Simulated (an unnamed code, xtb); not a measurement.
Stretching the Si1–H2 bond in H3Si (SMILES [SiH3]) (multiplicity 2 held, fragments rigid). Energies count from the point at 1.483 Å.
Geometry at that point (charge 0, multiplicity 2):
```xyz
4

Si    -0.0004     0.0000     0.0803
H     -0.5743     1.2882    -0.3781
H      1.4056    -0.1454    -0.3678
H     -0.8258    -1.1433    -0.3782
```

Unrestricted levels (U-) break spin symmetry where that is lower. Active spaces are followed from a long bond inwards. Left out are points that failed, MP2 points that dive below the minimum, coupled-cluster points behind a jump of the amplitudes or a sharp parting from full CI or MRCI, small-basis points behind a change of solution, and semi-empirical points at long bonds. Curves can end on different states.

Cores are frozen in the correlated methods.

The values were computed with the unnamed code (Gaussian basis) for Hartree–Fock, density functionals and correlated methods; xtb for the GFN methods.  The GFN methods have no spin term and hold the electronic entropy of 300 K.

Energies in eV.

```json
[
 {"R (Å)": "1.186", "GFN2-xTB": "1.52", "U-SCS-MP2/cc-pV(D+d)Z": "1.29", "U-CCSD(T)/cc-pV(D+d)Z": "1.30", "FIC-MRCISD+Q on CASSCF(3,3)/cc-pV(D+d)Z": "1.29"},
 {"R (Å)": "1.335", "GFN2-xTB": "0.19", "U-SCS-MP2/cc-pV(D+d)Z": "0.26", "U-CCSD(T)/cc-pV(D+d)Z": "0.26", "FIC-MRCISD+Q on CASSCF(3,3)/cc-pV(D+d)Z": "0.26"},
 {"R (Å)": "1.483", "GFN2-xTB": "0.00", "U-SCS-MP2/cc-pV(D+d)Z": "0.00", "U-CCSD(T)/cc-pV(D+d)Z": "0.00", "FIC-MRCISD+Q on CASSCF(3,3)/cc-pV(D+d)Z": "0.00"},
 {"R (Å)": "1.631", "GFN2-xTB": "0.19", "U-SCS-MP2/cc-pV(D+d)Z": "0.17", "U-CCSD(T)/cc-pV(D+d)Z": "0.15", "FIC-MRCISD+Q on CASSCF(3,3)/cc-pV(D+d)Z": "0.15"},
 {"R (Å)": "1.779", "GFN2-xTB": "0.51", "U-SCS-MP2/cc-pV(D+d)Z": "0.55", "U-CCSD(T)/cc-pV(D+d)Z": "0.51", "FIC-MRCISD+Q on CASSCF(3,3)/cc-pV(D+d)Z": "0.51"},
 {"R (Å)": "2.002", "GFN2-xTB": "1.04", "U-SCS-MP2/cc-pV(D+d)Z": "1.29", "U-CCSD(T)/cc-pV(D+d)Z": "1.20", "FIC-MRCISD+Q on CASSCF(3,3)/cc-pV(D+d)Z": "1.19"},
 {"R (Å)": "2.224", "GFN2-xTB": "1.58", "U-SCS-MP2/cc-pV(D+d)Z": "2.21", "U-CCSD(T)/cc-pV(D+d)Z": "1.88", "FIC-MRCISD+Q on CASSCF(3,3)/cc-pV(D+d)Z": "1.87"},
 {"R (Å)": "2.595", "GFN2-xTB": "2.31", "U-SCS-MP2/cc-pV(D+d)Z": "3.09", "U-CCSD(T)/cc-pV(D+d)Z": "2.78", "FIC-MRCISD+Q on CASSCF(3,3)/cc-pV(D+d)Z": "2.74"},
 {"R (Å)": "2.966", "GFN2-xTB": "2.77", "U-SCS-MP2/cc-pV(D+d)Z": "3.35", "U-CCSD(T)/cc-pV(D+d)Z": "3.22", "FIC-MRCISD+Q on CASSCF(3,3)/cc-pV(D+d)Z": "3.24"},
 {"R (Å)": "3.411", "GFN2-xTB": "3.05", "U-SCS-MP2/cc-pV(D+d)Z": "3.44", "U-CCSD(T)/cc-pV(D+d)Z": "3.32", "FIC-MRCISD+Q on CASSCF(3,3)/cc-pV(D+d)Z": "3.32"},
 {"R (Å)": "4.004", "GFN2-xTB": "3.20", "U-SCS-MP2/cc-pV(D+d)Z": "3.47", "U-CCSD(T)/cc-pV(D+d)Z": "3.33", "FIC-MRCISD+Q on CASSCF(3,3)/cc-pV(D+d)Z": "3.31"},
 {"R (Å)": "4.745", "GFN2-xTB": "left out", "U-SCS-MP2/cc-pV(D+d)Z": "3.47", "U-CCSD(T)/cc-pV(D+d)Z": "3.33", "FIC-MRCISD+Q on CASSCF(3,3)/cc-pV(D+d)Z": "3.31"}
]
```

Doubts at one or more of the structures used: a spin-contaminated determinant (U-SCS-MP2/cc-pV(D+d)Z, U-CCSD(T)/cc-pV(D+d)Z); T1 above 0.05 (U-CCSD(T)/cc-pV(D+d)Z).

The unnamed code is an electronic-structure program.
